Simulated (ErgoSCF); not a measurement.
# KT1/MIDI run of HNO (nitroxyl)

Aim: the energy difference between two shapes of HNO (nitroxyl) at KT1/MIDI, from 2 runs. 

The calculation is run with ErgoSCF 3.8.

### 1 The system as given

The species is HNO (3 atoms), typed as a singlet with charge 0. As SMILES, `N=O`. Geometry: relaxed at GFN2-xTB.

Bond lengths: N1–O2 1.201 Å, N1–H3 1.062 Å. Angles: O2–N1–H3 112.4°.

### 2 The energy at KT1/MIDI

File run.inp:

```
set_nthreads("env")
basis = "MIDI"
scf.output_mulliken_pop = 1
tmpdir = "."
scf.max_number_of_iterations = 80
molecule_inline
N     -0.52145103     0.56166440    -0.21690276
O      1.45240570     0.78996221     0.88089583
H     -0.93095468    -1.35160771    -0.66401197
EOF
run "KT1"
```

The run is started by

```sh
ergo run.inp
```

Log:

```text
INMA ERGO version 3.8
[... 30 lines left out ...]
INDE PURIFICATION CONVERGED after 36 iterations
[... 28 lines left out ...]
INDE PURIFICATION CONVERGED after 32 iterations
[... 29 lines left out ...]
INDE PURIFICATION CONVERGED after 37 iterations
[... 30 lines left out ...]
INDE PURIFICATION CONVERGED after 35 iterations
[... 29 lines left out ...]
INDE PURIFICATION CONVERGED after 35 iterations
[... 30 lines left out ...]
INDE PURIFICATION CONVERGED after 35 iterations
[... 29 lines left out ...]
INDE PURIFICATION CONVERGED after 35 iterations
[... 12 lines left out ...]
INSC SCF: dipole_moment_z [atomic units] =      -0.16259049
[... 4 lines left out ...]
INSC Sum of Mulliken atomic charges:       0.0000000
```

It took 1.9 s on 1 thread of Arm Neoverse V1, shared host; peak memory 0.26 GiB.

### 3 The distorted shape

File job.ego:

```
set_nthreads("env")
molecule_inline
N   -0.47430803   0.66041582  -0.19227963
O    1.38033155   0.93304472   0.89813202
H   -0.86333839  -1.40768156  -0.76916200
EOF
basis = "MIDI"
scf.max_number_of_iterations = 80
tmpdir = "."
scf.output_mulliken_pop = 1
run "KT1"
```

The run is started by

```sh
ergo < job.ego
```

Log:

```text
INMA ERGO version 3.8
[... 29 lines left out ...]
INDE PURIFICATION CONVERGED after 38 iterations
[... 28 lines left out ...]
INDE PURIFICATION CONVERGED after 32 iterations
[... 29 lines left out ...]
INDE PURIFICATION CONVERGED after 35 iterations
[... 30 lines left out ...]
INDE PURIFICATION CONVERGED after 35 iterations
[... 29 lines left out ...]
INDE PURIFICATION CONVERGED after 35 iterations
[... 29 lines left out ...]
INDE PURIFICATION CONVERGED after 35 iterations
[... 30 lines left out ...]
INDE PURIFICATION CONVERGED after 35 iterations
[... 12 lines left out ...]
INSC SCF: dipole_moment_z [atomic units] =      -0.11300542
[... 4 lines left out ...]
INSC Sum of Mulliken atomic charges:       0.0000000
```

Run time: 1.8 s. Hardware: 1 thread of Arm Neoverse V1, shared host; peak memory 0.26 GiB.

### 4 What came out

Level: KT1/MIDI.

| quantity | value |
| --- | --- |
| first shape: total energy | -131.06355 Eh |
| first shape: dipole moment | 1.60 D |
| distorted shape: total energy | -131.05296 Eh |
| distorted shape: dipole moment | 1.12 D |
| energy change with the atoms displaced | 0.288 eV |

In words: With the atoms displaced the energy rises by 0.29 eV (6.6 kcal/mol). The first shape isn't relaxed at this level, so the change isn't measured from a minimum. Mulliken charges (first shape) run from -0.22 on O2 to +0.22 on H3.
